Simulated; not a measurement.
Compare A (`C=C=C(C)C`) with its isomer B (`C=CC1CC1`).

Computed with an electronic-structure code on PBE0-D4/def2-TZVP structures; ΔE is electronic, products minus reactants. CCSD(T)/CBS is the MP2 limit (def2-TZVPP, def2-QZVPP) plus CCSD(T) − MP2 in def2-TZVPP, frozen cores. DFT in def2-TZVPP. B3LYP here is the variant with VWN-RPA as its local correlation; programs differ in this. One conformer a species, not always the lowest.

(1) Which isomer does CCSD(T)/CBS put lower? Give the gap. (An estimate is asked.)

(2) Give E(B) − E(A) in kJ/mol with ωB97M-V, B3LYP-D4, B3LYP, CCSD/def2-TZVPP, HF/def2-TZVPP, BLYP-D4, CCSD(T)/def2-TZVPP. (An estimate is asked.)

(3) Does the order hold for the free energy at 298.15 K (harmonic terms from PBE0-D4)? (Estimate.)

Largest T1 diagnostic: 0.011.

## Answers

(1) The program gave: B, by 7.6 kJ/mol.

(2) Computed: ωB97M-V -9.6, B3LYP-D4 5.4, B3LYP 5.6, CCSD/def2-TZVPP -10.0, HF/def2-TZVPP -3.8, BLYP-D4 15.4, CCSD(T)/def2-TZVPP -8.5. The order is the other way round with B3LYP-D4, B3LYP, BLYP-D4.

(3) The calculation gave: Too close to call: G(B) − G(A) = -0.1 kJ/mol, for one conformer each.

In def2-TZVPP, CCSD(T) changes the Hartree–Fock value by −4.7 kJ/mol (the triples alone add +1.5 kJ/mol) and MP2 changes it by −13.5 kJ/mol. From PBE to PBE0 (25 % exact exchange), in def2-TZVPP and without D4, E(B) − E(A) moves by −10.1 kJ/mol.

Wall times of runs on species here (13 atoms): BLYP-D4/def2-TZVPP single point (2 runs), 2.2 to 2.4 s each; B97M-V/def2-TZVPP single point (2 runs), 8 to 9.5 s each; PBE0-D4/def2-TZVP relaxation (2 runs), 21 to 24 s each; PBE0-D4/def2-TZVP vibrational analysis (2 runs), 2.8 to 3 min each. They ran on 4 threads of Arm Neoverse V1 or Intel Xeon Platinum 8259CL. The hosts were shared with other jobs. The program was a development build.
